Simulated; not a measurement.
Consider the substitution at a C–C bond: `CC(C)S` + `[Li][SH]` → `[Li][S]C` + `CCS`.

Isolated molecules relaxed with PBE0-D4/def2-TZVP; ΔE leaves out vibrations. CBS: MP2 limit from def2 TZ/QZ plus the TZ coupled-cluster correction, frozen cores. For Li outer-core shells are correlated without core-valence functions, which leaves a few kJ/mol of doubt a bond. One conformer a species, not always the lowest.

```json
{"species": "`CC(C)S`", "CCSD(T)/CBS(def2) energy (Eh)": "-516.75483"}
{"species": "`[Li][SH]`", "CCSD(T)/CBS(def2) energy (Eh)": "-405.91799"}
{"species": "`[Li][S]C`", "CCSD(T)/CBS(def2) energy (Eh)": "-445.16369"}
{"species": "`CCS`", "CCSD(T)/CBS(def2) energy (Eh)": "-477.49091"}
```

**Question.** Work out ΔE.

**Answer.** ΔE = (-445.16369) + (-477.49091) − (-516.75483) − (-405.91799) = 0.01822 Eh = +47.8 kJ/mol.

Largest T1 diagnostic among the species: 0.009.

From BLYP to BHLYP (50 % exact exchange), in def2-TZVPP and without D4, ΔE moves by +7.7 kJ/mol. In def2-TZVPP, CCSD(T) changes the Hartree–Fock value by +7.9 kJ/mol (the triples alone add +0.4 kJ/mol) and MP2 changes it by +8.7 kJ/mol. The D4 term adds +4.6 kJ/mol with B3LYP and +2.6 kJ/mol with PBE0; it sums over pairs of atoms, weighted by their polarisabilities, and B3LYP, whose exchange is more repulsive, gets the larger term.

B3LYP here is the variant with VWN-RPA as its local correlation; programs differ in this.

Wall times of runs on species here (3 to 12 atoms): PBE0-D4/def2-TZVPP single point (4 runs), 0.7 to 1.8 s each; PBE0-D4/def2-TZVP relaxation (4 runs), 2.9 to 11 s each; CCSD(T)/def2-TZVPP single point (4 runs), 0.96 to 59 s each; PBE0-D4/def2-TZVP vibrational analysis (4 runs), 5.5 to 93 s each. They ran on 2 to 4 threads of AMD EPYC 7R13 or Intel Xeon Platinum 8259CL (where recorded). Some hosts were shared with other jobs. The program was a development build.
